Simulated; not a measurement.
# Smallest direct gap on the k points sampled of rhombohedral A7 Bi at several levels of theory

No measured value is used here. Real bismuth is a semimetal, with overlapping bands and no overall gap; the gaps below are what these levels give without spin–orbit coupling, read on an 8×8×8 k-mesh, and a finer mesh can lower them.

```csv
level (code),value (eV),cell (Å³/atom)
B3LYP (VWN-RPA form),…,41.64
LC-ωPBE,1.63,36.32
r²SCAN0,0.85,36.73
Hartree–Fock,4.73,63.46
```

**Question.** Complete the blanks.

**Answer.** 
- B3LYP (VWN-RPA form), value (eV): 0.70

At these levels the smallest gap is indirect and lower: B3LYP (VWN-RPA form) 0.38, r²SCAN0 0.35 eV. Computed values are for a static lattice. Levels without +SOC have no spin–orbit coupling; where heavier elements are present it shifts gaps, mostly down, and can invert bands.  B3LYP (VWN-RPA form), LC-ωPBE, r²SCAN0, Hartree–Fock: the cell comes from a level without a dispersion term, which matters for the spacing of layers, chains or molecules. Each level is taken at its own relaxed cell. Cutoffs differ between the levels. The program's density-functional and Hartree–Fock values are scalar-relativistic unless marked +SOC, with PAW data made under PBE.
